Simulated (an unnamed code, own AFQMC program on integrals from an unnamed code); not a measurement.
# C2H7NSn, singlet: AFQMC among the cluster methods

```yaml
atoms:
  - { symbol: C, position_ang: [-0.9808, -0.6535, 0.4107] }
  - { symbol: N, position_ang: [0.1417, -0.0580, -0.2676] }
  - { symbol: C, position_ang: [1.3989, -0.3503, 0.3735] }
  - { symbol: Sn, position_ang: [0.0787, 1.0987, -1.9585] }
  - { symbol: H, position_ang: [-1.0637, -0.2932, 1.4562] }
  - { symbol: H, position_ang: [-0.8856, -1.7570, 0.4638] }
  - { symbol: H, position_ang: [-1.9199, -0.4167, -0.1070] }
  - { symbol: H, position_ang: [1.4252, 0.0210, 1.4177] }
  - { symbol: H, position_ang: [2.2374, 0.1160, -0.1672] }
  - { symbol: H, position_ang: [1.5940, -1.4405, 0.4196] }
  - { symbol: H, position_ang: [-1.7017, 0.9531, -2.0484] }
```

Basis def2-SVP with its core potentials. Only valence electrons are correlated. Integrals, coupled cluster, full CI and functionals: unnamed code; the random walks run on the same integrals in our own AFQMC program. The CISD trial takes its coefficients from CCSD amplitudes. Released means that phaseless walkers are propagated on without the constraint, phases kept. Error bars are statistical, one sigma. No spin–orbit coupling.

Determinant: RHF, the one that the program's search chose, which needn't be the lowest solution. The geometry is a PBE0/def2-SVP stationary point of this or a neighbouring charge and spin state.

No full CI on the walks' own integrals is used here. The released AFQMC energy serves as the reference, which it does only where one determinant dominates, the energy is flat over the last release times and near the phaseless one (40 meV or 2 meV an electron, half that with transition metals). On small molecules, where full CI could be run and the noise was under 10 meV, such values lay within 10 meV of it in 19 cases of 20, a flattering rate, since the rule was set on those same cases; what remains of the bias isn't in the error bar.

Cautions: no spin-orbit coupling; inner d shell frozen; higher spins were not checked; raised T1 diagnostic (T1 0.022, weight of the determinant 0.78, largest double 0.06); the released value is read at 0.90 1/Eh with a noise of 20 meV, more than in the cases checked (meV from the phaseless value at times in 1/Eh: 0 ± 14 at 0.21, -18 ± 8 at 0.42, -26 ± 11 at 0.63, -1 ± 20 at 0.90).

The T1 diagnostic is 0.0219. The weight of the determinant in the CISD state is 0.780. The size of the correlated space is 24 electrons in 91 orbitals.

Reference: AFQMC with the constraint released, correlation energy -16.637 ± 0.020 eV.

```csv
level,E − E(reference) (kJ/mol),share of correlation (%)
HF,1605.2 ± 1.9,0.00
MP2,191.6 ± 1.9,88.07
CCSD,56.8 ± 1.9,96.46
CCSD(T),6.0 ± 1.9,99.63
ph-AFQMC/CISD,0.1 ± 2.3,99.99
```

Released energies are given only where the last usable release times agree within the noise; a slower fall can still hide under it.

Wall-clock times with 11 atoms in the input: CCSD(T)/def2-SVP in the unnamed code, 8 s on one NVIDIA H100 GPU, with one thread of AMD EPYC 7R13 (Zen 3). The hosts and some GPUs were shared, so the times are rough. The unnamed code was a development build.
